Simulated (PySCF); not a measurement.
# Solvent effects on NMR parameters

Bonds (- single, = double, # triple, : aromatic): C1-C2 1.498 Å, C2-F3 1.356 Å, C2-C4 1.473 Å, C4-S5 1.821 Å, S5-C2 1.811 Å. C1 carries H6, H7, H8; C4 carries H9, H10. Stereochemistry as in C[C@@]1(F)CS1. H9 is pro-R; H10 is pro-S.

GIAO PBE0/pcSseg-1 in PySCF 2.14.0 with density-fitted response routines on one PBE0-D3(BJ)/def2-SVP conformer, non-relativistic, equivalent nuclei averaged. Solvents enter as an IEF-PCM continuum (chloroform with ε = 4.7, dichloromethane with ε = 8.9) around the gas-phase geometry. Shifts are referred to TMS, CFCl3, CS2 computed in the same medium.

Gas phase, δ in ppm: C2 93.4, C4 32.9, C1 27.2, F3 -158.7, S5 -132.2, H10 2.72, H9 2.18, H6/H7/H8 1.93. Dipole moment 2.33 D.

Question: How does each δ change in the continuum?

Answer: 
```csv
atoms,environment,"Δδ, chloroform","Δδ, dichloromethane"
C2,thiirane ring carbon,+2.2,+2.7
C4,thiirane ring carbon,+1.1,+1.4
C1,methyl carbon,+0.2,+0.3
F3,fluorine on an sp3 carbon,-0.2,-0.1
S5,sulfide sulfur,-16.3,-19.6
H10,hydrogen on a thiirane ring carbon,+0.17,+0.21
H9,hydrogen on a thiirane ring carbon,+0.32,+0.39
H6/H7/H8,hydrogen on a methyl carbon,+0.10,+0.12
```

Changes are relative to the gas phase. The dipole moment becomes 2.86 D in chloroform, 2.98 D in dichloromethane.

Question: Which nuclei move most (in ppm), and what does the model miss?

Answer: S5 (sulfide sulfur, -19.6 ppm) in dichloromethane. A continuum only polarises the solute; specific hydrogen bonds, the anisotropy of aromatic solvents and changes of geometry or conformer are outside it.

Timing: 3 timed runs behind this (PBE0/pcSseg-1 NMR shielding; inputs of 10 atoms) needed 11 to 15 s of wall time each, on one thread (processor not recorded).
